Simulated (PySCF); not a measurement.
Spectra and structures to be paired. Method: TDDFT B3LYP/def2-SVPD, vertical, gas phase, core orbitals frozen in the response (PySCF). Geometries: GFN2-xTB; one conformer of each isolated species. Triplets are in the Tamm–Dancoff approximation.

A. `FC(Cl)(Cl)Cl`
B. `O=C1C=C[C@@H]1OC(F)(F)F`
C. `CCC(=O)CC`
D. `o1cc(cc1)C(=O)C`
E. `CCCC(C)=O`

Lowest singlet levels (six at most, fewer where fewer were computed) with oscillator strengths:

1. 274 nm (f 0.000); 197 nm (f 0.008); 172 nm (f 0.000); 170 nm (f 0.001); 160 nm (f 0.001); 158 nm (f 0.000); T1 3.97 eV
2. 325 nm (f 0.001); 210 nm (f 0.003); 196 nm (f 0.092); 194 nm (f 0.081); 171 nm (f 0.026); 165 nm (f 0.035); T1 3.40 eV
3. 205 nm (f 0.000); 191 nm (f 0.024 summed over 2 states); 171 nm (f 0.041 summed over 2 states); 167 nm (f 0.001 summed over 2 states) [of 8 roots; the last level is left out, as the window may have cut its degenerate partner]; T1 5.53 eV
4. 312 nm (f 0.000); 255 nm (f 0.056); 206 nm (f 0.063); 205 nm (f 0.000); 194 nm (f 0.003); 192 nm (f 0.385); T1 3.49 eV
5. 277 nm (f 0.000); 196 nm (f 0.021); 175 nm (f 0.000); 165 nm (f 0.005); 163 nm (f 0.001); 161 nm (f 0.014); T1 3.92 eV

Problem. Match each spectrum to its molecule.

Solution. 1 = C, 2 = B, 3 = A, 4 = D, 5 = E.
- A: S1 at 6.05 eV, HOMO→LUMO (99%); Löwdin shares by element: HOMO chlorine 100%; LUMO chlorine 74%, carbon 24%; HOMO -8.98 and LUMO -1.70 eV; point group C3v, 1 of its 7 listed states under f = 0.0005.
- B: S1 at 3.81 eV, HOMO→LUMO (97%); Löwdin shares by element: HOMO oxygen 52% or more, carbon 36% or more; LUMO carbon 70% or more, oxygen 17% or more; HOMO -7.74 and LUMO -2.45 eV.
- C: S1 at 4.52 eV, HOMO→LUMO (99%); S1 has the pattern of n→π* at C=O; HOMO -7.00 and LUMO -0.65 eV; point group C2, 3 of its 6 listed states under f = 0.0005.
- D: S1 at 3.97 eV, HOMO-1→LUMO (97%); Löwdin shares by element: HOMO carbon 80% or more (atoms not listed hold the other 20%); LUMO carbon 55% or more, oxygen 22% or more (atoms not listed hold the other 24%); HOMO -6.94 and LUMO -1.59 eV; point group Cs, 2 of its 6 listed states under f = 0.0005.
- E: S1 at 4.48 eV, HOMO→LUMO (99%); S1 has the pattern of n→π* at C=O; HOMO -7.01 and LUMO -0.67 eV; point group Cs, 2 of its 6 listed states under f = 0.0005.
C and E have S1 within 0.04 eV of each other; their strongest listed levels stand at 6.31 eV (f 0.008) and 6.34 eV (f 0.021).

Time and hardware: 5 timed runs behind this (TDDFT B3LYP/def2-SVPD; inputs of 5 to 16 atoms) took 8.2 to 59 s of wall time each (median 32 s), on one thread (processor not recorded).
